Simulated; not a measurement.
C3H4O2 can be A, `C=COC=O`, or B, `C=CC(=O)O`.

Computed with an electronic-structure code on PBE0-D4/def2-TZVP structures; ΔE is electronic, products minus reactants. CCSD(T)/CBS is the MP2 limit (def2-TZVPP, def2-QZVPP) plus CCSD(T) − MP2 in def2-TZVPP, frozen cores. Functionals use def2-TZVPP. B3LYP here is the variant with VWN-RPA as its local correlation; programs differ in this. One conformer a species, not always the lowest.

(1) Which is lower in electronic energy at CCSD(T)/CBS, and by how much? (Estimate.)

(2) Give E(B) − E(A) in kJ/mol with B2PLYP, CCSD/def2-TZVPP, CCSD(T)/def2-SVP, BLYP-D4, B3LYP-D4, ωB97M-V, PBE0-D4. (An estimate is asked.)

(3) Does the order hold for the free energy at 298.15 K (harmonic terms from PBE0-D4)? (An estimate is asked.)

Largest T1 diagnostic: 0.015.

Answers

(1) The calculation gave: B, by 75.0 kJ/mol.

(2) Computed: B2PLYP -71.2, CCSD/def2-TZVPP -74.1, CCSD(T)/def2-SVP -68.9, BLYP-D4 -64.9, B3LYP-D4 -68.9, ωB97M-V -72.6, PBE0-D4 -73.5. None reverses the order clearly.

(3) The calculation gave: Yes: G(B) − G(A) = -72.5 kJ/mol, for one conformer each.

From PBE to PBE0 (25 % exact exchange), in def2-TZVPP and without D4, E(B) − E(A) moves by −4.5 kJ/mol. At CCSD(T), def2-SVP lies +6.2 kJ/mol from the extrapolated value and def2-TZVPP +1.7 kJ/mol.

Wall-clock times of runs on species here (9 atoms): BLYP-D4/def2-TZVPP single point (2 runs), 0.55 to 2.5 s each; CCSD(T)/def2-SVP single point (2 runs), 1.1 to 4.9 s each; MP2/def2-QZVPP single point (2 runs), 6 to 25 s each; PBE0-D4/def2-TZVP vibrational analysis (2 runs), 27 s to 2.3 min each. They ran on 2 to 4 threads of AMD EPYC 9R45 or Arm Neoverse V1. The hosts were shared, and the program was a development build.
